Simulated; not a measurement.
Calculated with an electronic-structure code (gas phase, PBE0-D4/def2-TZVP geometries, no zero-point term in ΔE). CCSD(T)/CBS adds triple-zeta CCSD(T) − MP2 to the extrapolated MP2 energy (def2 sets, frozen cores). This one scheme is used for every species. DFT in def2-TZVPP. B3LYP here is the variant with VWN-RPA as its local correlation; programs differ in this. One conformer a species, not always the lowest.

Reaction (substitution at a C–S bond): `C#CSCN` + `N#CO` → `N#COCN` + `C#CS`

CCSD(T)/CBS gives +17.9 kJ/mol.

(1) Another level gave +15.9 kJ/mol. Which?
A. CCSD/def2-TZVPP
B. B3LYP/def2-TZVPP
C. PBE/def2-TZVPP
D. MP2/def2-TZVPP

(2) What do rigid-rotor, harmonic-oscillator terms from PBE0-D4/def2-TZVP frequencies (298.15 K, 1 bar) make of the CCSD(T)/CBS value? (An estimate is asked.)

Largest T1 diagnostic among the species: 0.014.

## Answers

(1) C. PBE 15.9, MP2/def2-TZVPP 20.9, B3LYP 6.6, CCSD/def2-TZVPP 11.5 kJ/mol.

(2) The program gave: ΔZPE = -4.0 kJ/mol, ΔH = +13.7 kJ/mol, ΔS = 5 J/(mol·K), ΔG = +12.2 kJ/mol.

At CCSD(T), def2-SVP lies −13.5 kJ/mol from the extrapolated value and def2-TZVPP −3.8 kJ/mol. Leaving LDA and LC-ωPBE aside and taking each functional with its dispersion term where it has one, the values, not all of them listed here, spread over 15.8 kJ/mol, from CAM-B3LYP-D4 to revPBE-D4. The D4 term adds +6.2 kJ/mol with B3LYP and +3.3 kJ/mol with PBE0; it sums over pairs of atoms, weighted by their polarisabilities, and B3LYP, whose exchange is more repulsive, gets the larger term.

CCSD(T)/CBS has its own doubt, a few kJ/mol and more with outer-core shells, so smaller differences from it don't rank the levels.

Wall-clock times of runs on species here (4 to 10 atoms): revPBE-D4/def2-TZVPP single point (4 runs), 1.4 to 3.6 s each; LC-wPBE/def2-TZVPP single point (3 runs), 1.2 to 4.5 s each; B3LYP-D4/def2-TZVPP single point (4 runs), 2.5 to 8.1 s each; PBE0-D4/def2-TZVP vibrational analysis (4 runs), 22 s to 4.3 min each. They ran on 2 to 4 threads of AMD EPYC or AMD EPYC 7R13 (where recorded). Some hosts were shared, and the program was a development build.
